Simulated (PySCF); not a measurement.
# [HO2]− (hydroperoxide(1-)): RPA@B3LYP/x2c-SVPall (sfX2C, max memory mb 1860)

What is the vertical ionisation energy of [HO2]− (hydroperoxide(1-)) at RPA@B3LYP/x2c-SVPall (sfX2C, max memory mb 1860)? The job is set up through a Python script.

The calculation is run with PySCF 2.14.0.

### 1 Starting point

[HO2]− has 3 atoms, charge -1, and is taken as a singlet. SMILES: `[O-]O`. The shape is that of a GFN2-xTB optimisation.

Bond lengths: O1–O2 1.458 Å, O2–H3 0.963 Å. Angles: O1–O2–H3 100.3°.

### 2 A single-point energy at RPA@B3LYP/x2c-SVPall (sfX2C, max memory mb 1860)

The input, input.xyz:

```xyz
3
HO2
O     -0.355040     1.013280    -0.080710
O     -0.244450    -0.436620    -0.180910
H      0.599490    -0.576670     0.261620
```

The input, input.py:

```python
from pyscf import gto, dft
from pyscf.gw.rpa import RPA

system = gto.Mole()
system.atom = 'input.xyz'
system.max_memory = 1860
system.charge = -1
system.basis = 'x2c-svpall'
system.verbose = 4
system.build()

ks = dft.RKS(system, xc='b3lyp')
ks = ks.x2c()
ks.conv_tol = 1e-10
ks.grids.level = 4
ks.kernel()
if not ks.converged:
    ks = ks.newton().run(ks.mo_coeff, ks.mo_occ)

rpa = RPA(ks, frozen=2)
rpa.kernel()
e_exx = ks.to_hf().energy_tot(ks.make_rdm1())
e_final = e_exx + rpa.e_corr
print('Final energy', e_final)
```

The run is started by

```bash
$ OMP_NUM_THREADS=1 python input.py
```

The program printed:

```text
PySCF version 2.14.0

[INPUT] num. atoms = 3
[INPUT] num. electrons = 18
[INPUT] charge = -1
[INPUT] spin (= nelec alpha-beta = 2S) = 0
[INPUT] symmetry False subgroup None
[INPUT] Mole.unit = angstrom
[INPUT] Symbol           X                Y                Z      unit          X                Y                Z       unit  Magmom
[INPUT]  1 O     -0.355040000000   1.013280000000  -0.080710000000 AA   -0.670928363266   1.914821687499  -0.152519795514 Bohr   0.0
[INPUT]  2 O     -0.244450000000  -0.436620000000  -0.180910000000 AA   -0.461943551150  -0.825092220508  -0.341870353195 Bohr   0.0
[INPUT]  3 H      0.599490000000  -0.576670000000   0.261620000000 AA    1.132871914416  -1.089748364253   0.494390148709 Bohr   0.0

nuclear repulsion = 29.8758653567983
number of shells = 8
number of NR pGTOs = 55
number of NR cGTOs = 33
basis = x2c-svpall
ecp = {}

[... 59 lines left out ...]
converged SCF energy = -150.87517321727
[... 9 lines left out ...]
WARN: Even tempered Gaussians are generated as DF auxbasis for  O H
[... 7 lines left out ...]
WARN: Destination object of to_hf/to_ks method is not an X2C object. Convert dst to X2C object.
[... 6 lines left out ...]
WARN: Destination object of to_hf/to_ks method is not an X2C object. Convert dst to X2C object.

Final energy -150.61672032045044
```

Wall time 2.5 s (1 thread of Arm Neoverse V1, shared host); peak memory 0.21 GiB.

### 3 Doublet neutral HO2

The input, input.py:

```python
from pyscf import gto, dft
from pyscf.gw.urpa import URPA

mol = gto.M(
    atom='''
O     -0.670928     1.914822    -0.152520
O     -0.461944    -0.825092    -0.341870
H      1.132872    -1.089748     0.494390
''',
    basis='x2c-svpall',
    spin=1,
    verbose=3,
    charge=0,
    unit='bohr',
    max_memory=1860,
)

ks = dft.UKS(mol, xc='b3lyp')
ks = ks.x2c()
ks.conv_tol = 1e-10
ks.grids.level = 4
ks.kernel()
if not ks.converged:
    ks = ks.newton().run(ks.mo_coeff, ks.mo_occ)

rpa = URPA(ks, frozen=2)
rpa.kernel()
e_exx = ks.to_hf().energy_tot(ks.make_rdm1())
energy = e_exx + rpa.e_corr
print('E = %.10f Eh' % energy)
```

The run is started by

```bash
$ OMP_NUM_THREADS=1 python input.py
```

The program printed:

```text
WARN: HOMO -0.311184278613484 >= LUMO -0.311184278613482

converged SCF energy = -150.878900122552  <S^2> = 0.75301528  2S+1 = 2.003013

WARN: Even tempered Gaussians are generated as DF auxbasis for  O H

WARN: Destination object of to_hf/to_ks method is not an X2C object. Convert dst to X2C object.

E(URPA) = -150.629235357948  E_corr = -0.515745346093343  E_hf = -150.113490011855

WARN: Destination object of to_hf/to_ks method is not an X2C object. Convert dst to X2C object.

E = -150.6292449571 Eh
```

It took 3.9 s on 1 thread of Arm Neoverse V1, shared host; peak memory 0.22 GiB.

### 4 Outcome

At RPA@B3LYP/x2c-SVPall (sfX2C, max memory mb 1860), 2 core orbitals frozen:

| quantity | value |
| --- | --- |
| singlet [HO2]−: total energy | -150.61672 Eh |
| singlet [HO2]−: HOMO energy (B3LYP Kohn–Sham orbitals) | 4.07 eV |
| singlet [HO2]−: LUMO energy (B3LYP Kohn–Sham orbitals) | 8.16 eV |
| singlet [HO2]−: HOMO–LUMO gap (B3LYP Kohn–Sham orbitals) | 4.09 eV |
| singlet [HO2]−: RPA correlation energy (valence) | -517.1 mEh |
| doublet neutral HO2: total energy | -150.62924 Eh |
| doublet neutral HO2: dipole moment (B3LYP Kohn–Sham density) | 2.10 D |
| doublet neutral HO2: HOMO energy (B3LYP Kohn–Sham orbitals) (highest over α and β) | -8.02 eV |
| doublet neutral HO2: LUMO energy (B3LYP Kohn–Sham orbitals) (lowest over α and β) | -3.82 eV |
| doublet neutral HO2: RPA correlation energy (valence) | -515.7 mEh |
| doublet neutral HO2: ⟨S²⟩ | 0.753 |
| vertical ionisation energy (to the doublet neutral) | -0.341 eV |

**Reading.** The species is unbound against losing an electron at this level, by 0.34 eV (−32.9 kJ/mol); missing correlation or diffuse functions can give that sign where the real anion is bound. The HOMO of this anion lies above zero, so its frontier levels hang on the basis. Mulliken charges (singlet [HO2]−) of the mean-field density run from -0.73 on O1 to +0.08 on H3; they depend strongly on the basis. The HOMO (singlet [HO2]−) lies at positive energy, 4.07 eV: the electron is unbound at this level or held by a compact basis; values depend on the basis. Mulliken charges (doublet neutral HO2) of the mean-field density run from -0.12 on O1 to +0.20 on H3.
